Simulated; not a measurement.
`C=C(S)OC` → `C/C(S)=C/O`  (isomerisation)

Gas-phase electronic energies from the program, PBE0-D4/def2-TZVP geometries. CCSD(T)/CBS is the MP2 limit (def2-TZVPP, def2-QZVPP) plus CCSD(T) − MP2 in def2-TZVPP, frozen cores. DFT in def2-TZVPP. B3LYP here is the variant with VWN-RPA as its local correlation; programs differ in this. One conformer a species, not always the lowest.

```json
{"level": "B3LYP-D4", "ΔE (kcal/mol)": "-10.4"}
{"level": "r2SCAN", "ΔE (kcal/mol)": "-10.9"}
{"level": "HF/def2-TZVPP", "ΔE (kcal/mol)": "-9.1"}
{"level": "CCSD/def2-TZVPP", "ΔE (kcal/mol)": "-10.9"}
{"level": "CCSD(T)/def2-TZVPP", "ΔE (kcal/mol)": "-10.9"}
{"level": "HF/def2-QZVPP", "ΔE (kcal/mol)": "-9.2"}
{"level": "SCS-MP2/def2-QZVPP", "ΔE (kcal/mol)": "-11.6"}
{"level": "MP2/CBS(def2)", "ΔE (kcal/mol)": "-13.0"}
```

Q: What does CCSD(T)/CBS give? (Estimate.)

A: the program gave: -11.9 kcal/mol. The listed levels differ from it by 1.5, 1.0, 2.8, 1.0, 1.0, 2.7, 0.3, -1.1 kcal/mol.

Largest T1 diagnostic among the species: 0.012.

In def2-TZVPP, CCSD(T) changes the Hartree–Fock value by −1.8 kcal/mol (the triples alone add +0.0 kcal/mol) and MP2 changes it by −2.9 kcal/mol.

CCSD(T)/CBS has its own doubt, a few kJ/mol and more with outer-core shells, so smaller differences from it don't rank the levels.

Wall-clock times of runs on species here (11 atoms): PBE0-D4/def2-TZVPP single point (2 runs), 2.1 to 2.5 s each; B3LYP-D4/def2-TZVPP single point (2 runs), 3.4 to 4.6 s each; PBE0-D4/def2-TZVP relaxation (2 runs), 17 to 20 s each; CCSD(T)/def2-TZVPP single point (2 runs), 1.7 to 2.2 min each. They ran on 4 threads of Arm Neoverse V2. The hosts were shared, so the times are rough. The program was a development build.
